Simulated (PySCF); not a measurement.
A mixed set of molecules. The calculation used PySCF, TDDFT wB97X-D/def2-SVPD, vertical, gas phase, core orbitals frozen in the response. Geometries: PBE0-D3(BJ)/def2-SVP; one conformer of each isolated species. Triplets are in the Tamm–Dancoff approximation.

Question: Rank by computed HOMO–LUMO gap, lowest first.
A. `CCC[C@@H](C)F`
B. `N(/C)=C\[SiH]1N[SiH2]N[SiH2]N1`
C. `CN(C)CN(C)C`
D. `CC#C[SiH]([SiH3])[SiH3]`
E. `[SiH3]C[SiH2]C#C[SiH3]`
F. `CC(OB)C`
G. `COC=S`

Answer: G (8.66 eV), B (9.84 eV), C (10.31 eV), D (10.47 eV), E (10.92 eV), F (11.99 eV), A (13.36 eV).

| SMILES | gap (eV) | HOMO (eV) | first f ≥ 0.01 (nm) | S1 (eV) | T1 (eV) | S1 mainly |
| --- | --- | --- | --- | --- | --- | --- |
| COC=S | 8.66 | -8.54 | 221 | 3.19 | 2.82 | H→L (100%) |
| C/N=C/[SiH]1N[SiH2]N[SiH2]N1 | 9.84 | -8.99 | 185 | 4.49 | 3.73 | H-2→L (50%) |
| CN(C)CN(C)C | 10.31 | -7.96 | 199 | 6.24 | 6.18 | H→L (79%) |
| CC#C[SiH]([SiH3])[SiH3] | 10.47 | -8.99 | 208 | 5.69 | 4.85 | H→L (33%) |
| [SiH3]C#C[SiH2]C[SiH3] | 10.92 | -9.92 | 163 | 5.51 | 4.60 | H-1→L (35%) |
| BOC(C)C | 11.99 | -10.41 | 150 | 6.41 | – | H→L (96%) |
| CCC[C@@H](C)F | 13.36 | -10.93 | 134 | 9.19 | 9.00 | H→L (67%) |

H and L stand for HOMO and LUMO; a dash means that no computed state gives the value.

Timing: 7 timed runs behind this (TDDFT wB97X-D/def2-SVPD; inputs of 8 to 21 atoms) took 17 s to 15 min of wall time each (median 2.5 min), on one thread of various AMD EPYC and Arm Neoverse processors (where recorded). Some hosts were shared with other jobs, which can slow a run.
